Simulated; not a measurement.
Input file:

```yaml
crystal:
  periodic: [false, false, false]
  atoms:
    - {symbol: O, position_ang: [0.000000, 0.000000, 0.000000]}
    - {symbol: H, position_ang: [0.000000, 0.000000, 1.165000]}
basis:
  gaussian: {orbitals: "6-31++G**"}
magnetization: {spin_polarized: false, initial_magnetization: 1}
correlation: {method: fic_mrcisd_q, electrons: outside_noble_gas, active_space: {window: {electrons: 7, orbitals: 6}}}
accuracy: high
```

```sh
$ dft run in.yaml --threads 1 --pin off --events-out ev --progress --plain --max-ram 2393MiB
```

Roughly how long does this take on 1 thread of Arm Neoverse V1, shared host, and how much host memory?

0.99 s wall and 0.15 GiB.

```
378 factors; integrals over basis functions are off by at most 5.2e-9 eV
mean field evaluation 1: about -2050.1137 eV, gradient 1.3e1 eV
mean field evaluation 2: about -2050.1140 eV, gradient 1.3e1 eV
mean field evaluation 4: about -2050.6147 eV, gradient 1.7e0 eV
mean field evaluation 8: about -2050.6248 eV, gradient 9.4e-2 eV
mean field evaluation 16: about -2050.6248 eV, gradient 2.6e-8 eV
mean field -2050.62483477 eV, -75.3590727144 hartree, gradient 2.6e-8 eV, S^2 0.750000; 2 other end points of the search recorded, 0 dependent functions left out
reference -2050.62483477 eV, -75.3590727144 hartree; 5, 4 occupied and 20, 21 virtual orbitals, 378 factors
state -2052.29752620 eV, -75.4205429906 hartree
contracted CI cycle   1: correlation 0.00000000 eV, 0.0000000000 hartree, residual 1.85e1 eV
contracted CI cycle   2: correlation -3.00155389 eV, -0.1103050710 hartree, residual 3.16e0 eV
contracted CI cycle   3: correlation -3.09240393 eV, -0.1136437483 hartree, residual 6.07e-1 eV
contracted CI cycle   4: correlation -3.09625300 eV, -0.1137851989 hartree, residual 1.54e-1 eV
contracted CI cycle   5: correlation -3.09651975 eV, -0.1137950019 hartree, residual 3.78e-2 eV
contracted CI cycle   6: correlation -3.09653434 eV, -0.1137955381 hartree, residual 8.52e-3 eV
contracted CI cycle   7: correlation -3.09653509 eV, -0.1137955658 hartree, residual 1.87e-3 eV
contracted CI cycle   8: correlation -3.09653513 eV, -0.1137955671 hartree, residual 4.10e-4 eV
contracted CI cycle   9: correlation -3.09653513 eV, -0.1137955672 hartree, residual 9.07e-5 eV
contracted CI cycle  10: correlation -3.09653513 eV, -0.1137955672 hartree, residual 1.88e-5 eV
contracted CI cycle  11: correlation -3.09653513 eV, -0.1137955672 hartree, residual 3.98e-6 eV
contracted CI cycle  12: correlation -3.09653513 eV, -0.1137955672 hartree, residual 8.44e-7 eV
state -2052.29752620 eV, -75.4205429906 hartree; corrected -2055.49539746 eV, -75.5380625919 hartree
Total energy: -2055.49539746 eV, -75.5380625919 hartree
```

Natural occupations: 1.9986 1.9826 1.9529 1.0000 0.0487 0.0172.
